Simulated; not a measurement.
in.yaml

```yaml
crystal:
  periodic: [false, false, false]
  atoms:
    - {symbol: Si, position_ang: [-0.108200, -0.035226, 0.482454]}
    - {symbol: B, position_ang: [0.065274, -0.035227, -1.463690]}
    - {symbol: H, position_ang: [0.686575, -1.242064, 0.887872]}
    - {symbol: H, position_ang: [1.628219, 2.601464, 1.368203]}
basis:
  gaussian: {orbitals: cc-pVDZ}
magnetization: {spin_polarized: false, initial_magnetization: 1}
correlation: {active_space: {window: {electrons: 1, orbitals: 3}}}
accuracy: high
scf: {lower_state_search: off}
output: {forces: true}
```

```sh
$ dft run in.yaml --threads 1 --pin off --events-out ev --progress --plain --max-ram 2393MiB
```

Log:

```
these checks for a lower state are left out or cut short: stability, starts, cluster_reference, orbital_swaps, neighbouring_geometries, increment
880 factors; integrals over basis functions are off by at most 3.2e-9 eV
mean field evaluation 1: about -8552.2039 eV, gradient 1.5e1 eV
mean field evaluation 2: about -8552.2266 eV, gradient 1.5e1 eV
mean field evaluation 4: about -8554.9942 eV, gradient 3.7e0 eV
mean field evaluation 8: about -8555.1703 eV, gradient 3.3e0 eV
mean field evaluation 16: about -8557.2214 eV, gradient 2.6e-1 eV
mean field -8557.22700228 eV, -314.4722920370 hartree, gradient 6.2e-8 eV, S^2 0.750000; 0 other end points of the search recorded, 0 dependent functions left out
reference -8557.22700228 eV, -314.4722920370 hartree; 11, 10 occupied and 31, 32 virtual orbitals, 880 factors
state -8557.22700228 eV, -314.4722920370 hartree
the calculation of the forces begins
Total energy: -8557.22700228 eV, -314.4722920370 hartree
Atom 0 at    -0.108200    -0.035226     0.482454 Å, force    -0.557194     0.318913     2.832791 eV/Å
Atom 1 at     0.065274    -0.035227    -1.463690 Å, force     0.345112    -0.118376    -2.700549 eV/Å
Atom 2 at     0.686575    -1.242064     0.887872 Å, force     0.189831    -0.210615    -0.130764 eV/Å
Atom 3 at     1.628219     2.601464     1.368203 Å, force     0.022251     0.010079    -0.001478 eV/Å
Dipole moment:     0.210571    -0.025586     0.402975 e Å
Checks for a lower state left out: stability, starts, cluster_reference, orbital_swaps, neighbouring_geometries, increment
```

Forces (eV/Å):
```
Si  -0.557  0.319  2.833
B    0.345 -0.118 -2.701
H    0.190 -0.211 -0.131
H    0.022  0.010 -0.001
```

Ran on 1 thread of Arm Neoverse V1, shared host: 0.87 s wall, 0.19 GiB peak host memory.
